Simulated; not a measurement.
in.yaml

```yaml
crystal:
  periodic: [false, false, false]
  atoms:
    - {symbol: Se, position_ang: [0.000000, 0.000000, 0.000000]}
    - {symbol: Mg, position_ang: [0.000000, 0.000000, 2.369500]}
basis:
  gaussian: {orbitals: cc-pVDZ}
total_charge: 1
magnetization: {spin_polarized: false, initial_magnetization: 3}
correlation: {method: fic_mrcisd_q_relaxed, electrons: outside_noble_gas, active_space: {window: {electrons: 7, orbitals: 5}}}
```

```sh
$ dft run in.yaml --threads 1 --pin off --events-out ev --progress --plain --max-ram 2393MiB
```

Problem. Roughly how long does this take on 1 thread of Arm Neoverse V1, shared host, and how much host memory?

Solution. 1.4 s wall and 0.1 GiB.

```
493 factors; integrals over basis functions are off by at most 6.3e-4 eV
mean field evaluation 1: about -70726.3294 eV, gradient 7.3e0 eV
mean field evaluation 2: about -70726.3481 eV, gradient 7.4e0 eV
mean field evaluation 4: about -70726.7998 eV, gradient 7.5e-1 eV
mean field evaluation 8: about -70726.8134 eV, gradient 8.7e-4 eV
mean field evaluation 16: about -70726.8111 eV, gradient 2.7e-1 eV
mean field -70726.81342902 eV, -2599.1624531606 hartree, gradient 4.9e-6 eV, S^2 3.750000; 2 other end points of the search recorded, 0 dependent functions left out
reference -70726.81342902 eV, -2599.1624531606 hartree; 24, 21 occupied and 21, 24 virtual orbitals, 493 factors
state -70726.81342902 eV, -2599.1624531606 hartree
contracted CI cycle   1: correlation 0.00000000 eV, 0.0000000000 hartree, residual 1.13e1 eV
contracted CI cycle   2: correlation -2.52039814 eV, -0.0926229234 hartree, residual 1.83e0 eV
contracted CI cycle   3: correlation -2.60486630 eV, -0.0957270707 hartree, residual 3.62e-1 eV
contracted CI cycle   4: correlation -2.60874288 eV, -0.0958695324 hartree, residual 1.35e-1 eV
contracted CI cycle   5: correlation -2.60944001 eV, -0.0958951518 hartree, residual 4.39e-2 eV
contracted CI cycle   6: correlation -2.60949881 eV, -0.0958973125 hartree, residual 1.33e-2 eV
contracted CI cycle   7: correlation -2.60950374 eV, -0.0958974936 hartree, residual 3.89e-3 eV
contracted CI cycle   8: correlation -2.60950417 eV, -0.0958975093 hartree, residual 1.02e-3 eV
state -70726.81342902 eV, -2599.1624531606 hartree; corrected -70729.57954128 eV, -2599.2641059110 hartree
Total energy: -70729.57954128 eV, -2599.2641059110 hartree
```
